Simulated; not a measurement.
# HNSi, singlet: stretch scan

Starting geometry (PBE0/def2-TZVP stationary point for this spin, not checked as a minimum):

```xyz
3

Si    0.0000    0.0000   -1.3636
N     0.0000    0.0000    0.1820
H     0.0000    0.0000    1.1816
```

From there H3 moves along the line of the two atoms named below, all else staying in place; atoms are numbered as listed. Energies are in kJ/mol, counted from the starting geometry at the same level.

Basis 6-31G. Only valence electrons are correlated (noble-gas cores frozen). R marks a restricted (for open shells ROHF) determinant, U an unrestricted one. Active spaces: valence = (10e, 9o) chosen from the atoms' valence shells.

Unrestricted rows (U) aren't spin-pure: their determinants' ⟨S²⟩ exceeds S(S+1) by up to 1.49, so they mix in states of higher spin. Runs in a small pair space aren't shown, since their orbitals change along the scan. A value is left out where its run failed or describes another state than the reference as far as symmetry and spin tell, or, spin-broken singlets apart, can't be checked.

Full CI is exact within this basis and frozen core; it isn't the basis-set limit. The frozen core follows each run's orbitals, which can shift R against U totals by a few meV.

```
distance N2-H3 (Å)  full CI  unpaired electrons (full CI)  error RHF  error RMP2  error UCCSDT  error RCCSDT(Q)  error CASSCF (valence space)  error MRCISD (valence space)
             0.794    173.7                          0.11      -22.3         0.6          -0.2              0.1                           0.1                           0.0
             0.884     46.6                          0.11      -13.1         0.3          -0.1              0.0                           0.0                           0.0
             1.000      0.0                          0.12        0.0         0.0           0.0              0.0                           0.0                           0.0
             1.075      8.6                          0.12        9.2         0.1           0.1              0.0                           0.1                          -0.1
             1.245     78.4                          0.14       32.1         1.2           0.4             -0.1                           1.2                          -0.2
             1.383    152.7                          0.16       53.2         3.6             –             -0.2                           3.0                          -0.4
             1.561    245.3                          0.22       84.5         9.3           1.4             -0.3                           6.5                          -0.7
             1.850    361.9                          0.45      147.0        26.5           4.6             -0.7                          13.3                          -1.5
             2.242    446.4                          1.16      250.5        61.4           8.9            -1.9*                          19.3                          -3.1
             2.755    481.2                          1.92      380.6        90.5           7.6            -3.9*                          20.9                          -3.9
             3.475    489.6                          2.17      502.1        57.5           3.7            -5.0*                          20.8                          -4.1
```

An asterisk marks runs whose energy the program itself flagged as in doubt.

Unpaired electrons are Σ n²(2−n)² over natural occupations. Errors are those of relative energies. In total energy the starting point itself misses full CI by: RHF 494.3, RMP2 35.4, UCCSDT 2.2, RCCSDT(Q) -0.4, CASSCF (valence space) 126.3, MRCISD (valence space) 11.2 kJ/mol.

Spread of the error over the points with a reference, to 3.475 Å (largest less smallest): MRCISD (valence space) 4.2, RCCSDT(Q) 5.1, UCCSDT 9.1 (10 of 11 points), CASSCF (valence space) 20.9, RMP2 90.5, RHF 524.3 kJ/mol.

Going outwards, the relative energy of RHF first misses by more than 4.2 kJ/mol (1 kcal/mol) at 1.075 Å.

Going outwards, the relative energy of UCCSDT first misses by more than 4.2 kJ/mol (1 kcal/mol) at 1.850 Å.

Going outwards, the relative energy of RCCSDT(Q) first misses by more than 4.2 kJ/mol (1 kcal/mol) at 3.475 Å.

Going outwards, the relative energy of CASSCF (valence space) first misses by more than 4.2 kJ/mol (1 kcal/mol) at 1.561 Å.

RHF keeps both spins in the same orbitals, so it can't give open-shell fragments and ends 502.1 kJ/mol too high at 3.475 Å. UCCSDT is close again at 3.475 Å (3.7 kJ/mol) but misses by 8.9 kJ/mol at 2.242 Å, where its determinant is a mixture of spins (⟨S²⟩ 1.39).

Cost: 238 timed runs behind this (inputs of 3 atoms) took 0.18 s to 2.6 min of wall time each (median 1 s), on one thread of Arm Neoverse V1. Of these: PBE0/6-31G (17 runs), 0.36 to 3.2 s each; PBE/6-31G (11 runs), 0.36 to 3 s each; CCSD(T)/6-31G (17 runs), 0.24 to 2.5 s each; CCSDT(Q)/6-31G (17 runs), 0.84 to 6.5 s each; CCSDTQ/6-31G (11 runs), 7.5 to 19 s each. Launch command: `dft run in.yaml --threads 1 --pin off --events-out ev --progress --plain --max-ram 2393MiB`. The times give a sense of scale, and aren't a controlled comparison. The hosts were shared with other jobs. The program was a development build.
